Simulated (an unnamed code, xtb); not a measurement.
## Two isomers of CH6N2O

We compare I, `NC(N)O`, a singlet, with II, `NNCO`, a singlet. Both are isolated molecules in the gas phase, relaxed with B3LYP-D3(BJ)/def2-SVP; the shapes shown needn't be the lowest conformers.

I (Å):

```xyz
10

C     0.0485   -0.9492   -0.3824
N    -0.0772    0.3467    0.2785
N     0.9878   -1.9075    0.1498
O     0.4505   -0.7202   -1.7042
H     0.8494    0.7376    0.4632
H    -0.5603    0.2619    1.1728
H    -0.9598   -1.4136   -0.3266
H     0.8075   -2.0818    1.1370
H     1.9398   -1.5509    0.0507
H    -0.0064    0.0875   -1.9756
```

II (Å):

```xyz
10

C    -0.5298    1.2898    0.2516
N     1.4017    0.7099    1.4664
N     0.4546    0.2733    0.5064
O    -0.0143    2.5183   -0.2259
H     2.2170    1.1475    1.0293
H     1.7325   -0.0931    1.9990
H     0.8988   -0.0092   -0.3708
H    -1.1026    1.4422    1.1842
H    -1.2089    0.9087   -0.5274
H     0.4160    2.9456    0.5277
```

Quicker runs give these differences E(II) − E(I): GFN2-xTB +18.5 kcal/mol; HF/STO-3G +11.9 kcal/mol (at GFN2-xTB geometries); r2SCAN-D4/def2-SVP +28.6 kcal/mol (at GFN2-xTB geometries).

**Question.** Estimate E(II) − E(I) at the level CCSD(T)/def2-TZVP.

**Answer.** Calculated at CCSD(T)/def2-TZVP: E(II) − E(I) = +25.8 kcal/mol, so structure I lies lower.

The same difference at several levels:

| level | geometry | E(II) − E(I) (kcal/mol) | departure from the last row (kcal/mol) | job, with rough time for the two |
| --- | --- | --- | --- | --- |
| GFN2-xTB | GFN2-xTB | +18.5 | −7.3 | optimisation |
| HF/STO-3G | GFN2-xTB | +11.9 | −13.9 | single point, 1.1 s |
| r2SCAN-D4/def2-SVP | GFN2-xTB | +28.6 | +2.8 | single point, 2.2 s |
| B3LYP-D3(BJ)/def2-SVP | B3LYP-D3(BJ)/def2-SVP | +24.6 | −1.2 | optimisation, 21 s |
| HF/def2-TZVP | B3LYP-D3(BJ)/def2-SVP | +25.9 | +0.1 | part of the CCSD(T) run |
| MP2/def2-TZVP | B3LYP-D3(BJ)/def2-SVP | +27.1 | +1.3 | part of the CCSD(T) run |
| CCSD(T)/def2-TZVP | B3LYP-D3(BJ)/def2-SVP | +25.8 |  | single point, 23 s |

As drawn, II has 1 N–N, 1 C–H in place of 1 C–N, 1 N–H.

None of the levels shown reverses the order. The largest departure from CCSD(T)/def2-TZVP is that of HF/STO-3G, 13.9 kcal/mol.

With harmonic frequencies from B3LYP-D3(BJ)/def2-SVP (ideal gas, rigid rotor, one conformer each, 298.15 K, 1 atm): on the last row, ΔE + ΔZPE = +26.1, ΔH = +26.1, ΔG = +26.0 kcal/mol.

The correlated steps freeze 4 core orbitals. Programs: unnamed code, xtb 6.7.1; the last row on 2 threads of Intel(R) Xeon(R) 6975P-C (Granite Rapids) on a shared host.
